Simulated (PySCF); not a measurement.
A run for PySCF: R-B3LYP/6-31G* on PH3 (SMILES P) with ghost functions, monomers drawn apart or pushed together.

```python
from pyscf import gto, scf, dft, mp
from pyscf.data.elements import chemcore

mol = gto.M(
    atom='''
    P     0.27769116   -0.57775320    6.32868500
    H    -0.70835563   -1.19403236    5.51605612
    H     0.07215820    0.70145249    5.75089223
    H     1.33269094   -0.90174096    5.43745053
    ghost-N   -0.47407844    0.52883597   -0.25862598
    ghost-N    0.54419226    0.13944552   -0.29480866
    ''',
    basis='6-31g*',
    cart=True,
    charge=0, spin=0, verbose=3, max_memory=1800)
mf = dft.RKS(mol, xc='b3lyp')
mf.conv_tol = 1e-8
mf.max_cycle = 100
mf.kernel()
if not mf.converged:
    mf = mf.newton().run(mf.mo_coeff, mf.mo_occ)
```

Q: Predict the final total energy.

A: -343.1402 hartree.
